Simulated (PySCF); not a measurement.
# Unknown compound

Molecular formula: C₃H₅F. Simulated spectra:

¹H NMR (300 MHz, computed): δ 4.75 (dd, J = 16.2, 3.7 Hz, 1H), 4.41 (ddq, J = 43.3, 3.7, 1.2 Hz, 1H), 2.00 (dd, J = 14.5, 1.2 Hz, 3H).

¹³C{¹H} NMR (computed): δ 175.0 (C, d, J = 325.4 Hz), 95.5 (CH2, d, J = 21.1 Hz), 21.0 (CH3, d, J = 26.8 Hz).

PySCF 2.14 calculation with spin–spin couplings from B3LYP/pcJ-1, NMR shieldings at PBE0/pcSseg-1/GIAO and GFN2-xTB geometry; one conformer, isolated molecule, one averaged value for each set of equivalent atoms, relativity neglected.

Chemical shifts δ = σref − σ; ¹H (σref 31.72), ¹³C (σref 186.93) vs TMS, all at this level.

Deduce the structure.

Answers


- Rings plus π bonds: 1 (no ring in the answer).
- 3 carbon signals for 3 carbons: no two carbons are equivalent.
- Carbon types of the structure: 1 × C, 1 × CH2, 1 × CH3, which accounts for all hydrogens.
- δC 175.0: fully substituted alkene carbon.
- δC 95.5: terminal =CH2 carbon.
- δC 21.0: allylic methyl carbon; aliphatic region, no heteroatom directly attached.
- δH 4.75, 4.41: hydrogen on a terminal =CH2 carbon; a vinylic proton, deshielded by the sp2 carbon and the C=C anisotropy.
- δH 2.00: hydrogen on an allylic methyl carbon; allylic position.
- The protons at 4.41 and 4.75 share a coupling of 3.7 Hz (geminal).

The compound is 2-fluoropropene (SMILES C=C(C)F).

Common functionals overestimate the size of one-bond C–F couplings by tens of Hz; these are unscaled. Splittings below 1 Hz are ignored in the labels, and close J values are merged. Shifts are as computed. Against solution values, carbons near 30 ppm lie about +3 ppm off and those near 130 ppm about +5 ppm. Of 1211 compounds with measured shifts, 218 miss one by over three times the rms of a fit or turn the order of signals round; such compounds aren't used in these exercises.

Wall times with 9 atoms in the input: PBE0/pcSseg-1 NMR shielding, 7.9 s; B3LYP/pcJ-1 indirect spin-spin coupling, 20 s. They ran on one thread (processor not recorded). Each time covers all that its run computed.
